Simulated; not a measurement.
Results of LDA (plane waves, PAW) for antifluorite Na2Se.

Settings: plane-wave cutoff 520 eV, 10×10×10 k mesh, Fermi–Dirac smearing 0.01 eV, scalar-relativistic PAW data made under PBE.

Cell (relaxed at this level):

```
CELL_PARAMETERS angstrom
      0.00000     3.32206     3.32206
      3.32206     0.00000     3.32206
      3.32206     3.32206     0.00000
ATOMIC_POSITIONS crystal
  Na 0.25000 0.25000 0.25000
  Na 0.75000 0.75000 0.75000
  Se 0.00000 0.00000 0.00000
```

**Question.** What does this level give for the band gap?

**Answer.** 
* **band gap**: 2.04 eV (direct)

Note: the volume lies 7 % below that of the published cell.

Spin–orbit coupling is not included.

The computed numbers hold no vibrational or temperature effects.
